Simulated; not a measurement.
Born–Oppenheimer molecular dynamics of ClH6NSi (9 atoms, charge 0, multiplicity 1). It starts at the highest image of a converged band. Of that band: The profile has 2 maxima (images 2, 4) with wells between them (image 3): this band takes more than one step, which may be the mechanism or a detour left from its start path. Neighbouring images differ by up to 1.4 eV, so the band resolves the path poorly. A vibrational analysis at the climbing image gives one clearly imaginary mode, 712i cm⁻¹: a first-order saddle point.

Theory: UKS PBE-D4/def2-SVP.

```json
{
  "ensemble": "NVE (velocity Verlet)",
  "time step": "0.5 fs",
  "steps asked": "200",
  "starting velocities drawn for": "300 K",
  "seed": "6332"
}
```

First frame:

```xyz
9
Properties=species:S:1:pos:R:3
Si -0.530 0.123 -0.197
H 0.078 -0.714 -1.638
H -1.643 -0.903 -0.278
H -1.077 1.401 -0.738
N 0.039 -0.158 1.389
H 0.794 -0.160 -1.493
Cl 1.752 1.100 -0.721
H 0.918 0.239 1.726
H -0.332 -0.928 1.948
```

How far do the bonds stretch over the last three quarters of this one trajectory? (Pairs bonded in most of those frames.)


```tsv
bond	mean (Å)	spread (Å)	shortest	longest
Si1–H2	1.562	0.124	1.36	1.74
Si1–H3	1.509	0.015	1.48	1.54
Si1–H4	1.510	0.014	1.48	1.53
Si1–N5	1.734	0.010	1.71	1.75
N5–H8	1.021	0.010	1.01	1.04
N5–H9	1.020	0.011	1.00	1.04
H6–Cl7	1.310	0.031	1.27	1.40
```

Mean temperature of the second half: 1067 K. The conserved energy stayed within 0.2 meV per atom of its start (net change 0.1 meV per atom), so the integration is sound. The system heated up, since it started high on the potential surface and ran downhill. A run of 0.1 ps of so small a system gives no equilibrium averages. The orbitals stay closed-shell, which can raise the energy where a bond breaks towards radicals; this wasn't checked here.

Run time: 5.6 min on 2 threads of Arm Neoverse V2, with other jobs on the host, peak memory 0.13 GiB.
